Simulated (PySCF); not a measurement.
Isomers of C4H9NO, mass 87.068 u with the commonest isotopes. Theory: PBE0/pcSseg-1 in PySCF (dipole) on a GFN2-xTB geometry, gas phase. One conformer each, none proved a minimum here; rigid rotors.

Question: Order these by rotational constant B, largest first.
A. `[CH3:1][CH2:2][C:3](=[O:4])[NH:5][CH3:6]` with C1–C2–C3–O4 0°, C2–C3–N5–C6 180°
B. `[CH3:1][C:2](=[O:3])[N:4]([CH3:5])[CH3:6]` with C1–C2–N4–C5 -176° (N,N-dimethylacetamide)
C. `[CH3:1][CH2:2][N:3]([CH3:4])[CH:5]=[O:6]` with C1–C2–N3–C4 -79°, C2–N3–C5–O6 -178° (methyl ethyl formamide)
D. `[CH3:1][CH:2]([CH3:3])[C:4]([NH2:5])=[O:6]` with C1–C2–C4–N5 85°, C2–C4–N5–H -177° and 1°
E. `[CH2:1]1[CH2:2][O:3][CH2:4][CH2:5][NH:6]1` with N6–C1–C2–O3 -56°, C1–C2–O3–C4 57°, C2–O3–C4–C5 -57°, O3–C4–C5–N6 56°

Answer: E (4601 MHz), B (3499 MHz), D (2962 MHz), C (2376 MHz), A (2082 MHz).

Question: Order these by radius of gyration √(Σ m r²/M), largest first.
A. `[CH3:1][CH:2]([CH3:3])[C:4]([NH2:5])=[O:6]` with C1–C2–C4–N5 85°, C2–C4–N5–H -177° and 1°
B. `[CH3:1][CH2:2][C:3](=[O:4])[NH:5][CH3:6]` with C1–C2–C3–O4 0°, C2–C3–N5–C6 180°
C. `[CH2:1]1[CH2:2][O:3][CH2:4][CH2:5][NH:6]1` with N6–C1–C2–O3 -56°, C1–C2–O3–C4 57°, C2–O3–C4–C5 -57°, O3–C4–C5–N6 56°
D. `[CH3:1][CH2:2][N:3]([CH3:4])[CH:5]=[O:6]` with C1–C2–N3–C4 -79°, C2–N3–C5–O6 -178°

Answer: B (1.832 Å), D (1.769 Å), A (1.677 Å), C (1.512 Å).

Question: Order these by rotational constant C, largest first.
A. `[CH2:1]1[CH2:2][O:3][CH2:4][CH2:5][NH:6]1` with N6–C1–C2–O3 -56°, C1–C2–O3–C4 57°, C2–O3–C4–C5 -57°, O3–C4–C5–N6 56°
B. `[CH3:1][CH2:2][C:3](=[O:4])[NH:5][CH3:6]` with C1–C2–C3–O4 0°, C2–C3–N5–C6 180°
C. `[CH3:1][C:2](=[O:3])[N:4]([CH3:5])[CH3:6]` with C1–C2–N4–C5 -176° (N,N-dimethylacetamide)
D. `[CH3:1][CH2:2][N:3]([CH3:4])[CH:5]=[O:6]` with C1–C2–N3–C4 -79°, C2–N3–C5–O6 -178°
E. `[CH3:1][CH:2]([CH3:3])[C:4]([NH2:5])=[O:6]` with C1–C2–C4–N5 85°, C2–C4–N5–H -177° and 1°

Answer: A (2708 MHz), E (2330 MHz), C (2129 MHz), D (1991 MHz), B (1758 MHz).

| SMILES | point group | Ia (u·Å²) | Ib (u·Å²) | Ic (u·Å²) | κ | μa (D) | μb (D) | μc (D) |
| --- | --- | --- | --- | --- | --- | --- | --- | --- |
| CC(C)C(N)=O | C1 | 102.36 | 170.65 | 216.86 | -0.52 | 0.07 | 3.18 | 1.92 |
| CCN(C)C=O | C1 | 78.04 | 212.73 | 253.88 | -0.83 | 4.05 | 0.56 | 0.85 |
| C1COCCN1 | Cs | 101.86 | 109.84 | 186.60 | 0.68 | 0.28 | 0.00 | 1.16 |
| CCC(=O)NC | Cs | 54.16 | 242.74 | 287.44 | -0.91 | 1.06 | 3.53 | 0.00 |
| CC(=O)N(C)C | – | 102.54 | 144.42 | 237.35 | -0.02 | 2.43 | 3.17 | 0.02 |

Time and hardware: 5 timed runs behind this (PBE0/pcSseg-1 NMR shielding; inputs of 15 atoms) took 11 to 24 s of wall time each (median 16 s), on one thread (processor not recorded).
